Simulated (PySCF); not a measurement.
Isomers of C5H7F. Computed with PBE0-D3(BJ)/def2-SVP geometry optimisation, gas phase (PySCF 2.14.0). One conformer each; no zero-point energy, no entropy. No frequencies were run at this level. Point groups hold within 0.08 Å.

**Question.** Rank from lowest to highest electronic energy at this level (kJ/mol).
A. `[F:1]/[CH:2]=[CH:3]/[CH:4]1[CH2:5][CH2:6]1` with C2–C3–C4–C5 41°
B. `C#CC(C)(C)F` (HC≡CCF(CH3)2)
C. `[CH3:1]/[CH:2]=[CH:3]/[CH:4]=[CH:5]/[F:6]` with C2–C3–C4–C5 180°
D. `[CH3:1][C:2]1=[CH:3][C@@H:4]1[CH2:5][F:6]` with C3–C4–C5–F6 -139°
E. `[CH2:1]=[CH:2][C:3](=[CH2:4])[CH2:5][F:6]` with C1–C2–C3–C4 179°, C2–C3–C5–F6 -179°

**Answer.** C (0.0), E (21.1), A (41.0), B (80.6), D (119.7).

As drawn, the highest has a three-membered ring, which the lowest lacks.

```
        SMILES      E (Eh)  E rel (kJ/mol)  dipole (D)  point group      A, B, C (MHz)
   C/C=C/C=C/F  -294.00113             0.0        1.62      near Cs  26956, 1187, 1145
    C=CC(=C)CF  -293.99310            21.1        1.49           Cs   6392, 2488, 1812
   F/C=C/C1CC1  -293.98553            41.0        1.72      near Cs  10621, 1800, 1750
   C#CC(C)(C)F  -293.97044            80.6        1.83           Cs   4849, 2765, 2695
CC1=C[C@@H]1CF  -293.95555           119.7        1.90           C1   5921, 2555, 1924
```

**Question.** How do the relative energies change in single points at PBE0/pcSseg-1 (no added dispersion term) on the same geometries?

**Answer.** 
```tsv
SMILES	PBE0-D3(BJ)/def2-SVP (kJ/mol)	PBE0/pcSseg-1 (kJ/mol)	shift
C/C=C/C=C/F	0.0	0.0	0.0
C=CC(=C)CF	21.1	20.5	-0.6
F/C=C/C1CC1	41.0	47.6	+6.6
C#CC(C)(C)F	80.6	73.8	-6.8
CC1=C[C@@H]1CF	119.7	121.6	+1.9
```

Each column counts from its own lowest isomer. The order is unchanged; the largest shift is 6.8 kJ/mol.

Wall times with 13 atoms in the input: PBE0/pcSseg-1 NMR shielding (5 runs), 7.2 to 12 s each; PBE0-D3(BJ)/def2-SVP geometry optimisation (5 runs), 21 to 52 s each. They ran on one thread of various Arm Neoverse and Intel Xeon processors (where recorded). This isn't a like-for-like benchmark. Some hosts were shared, so the times are rough.
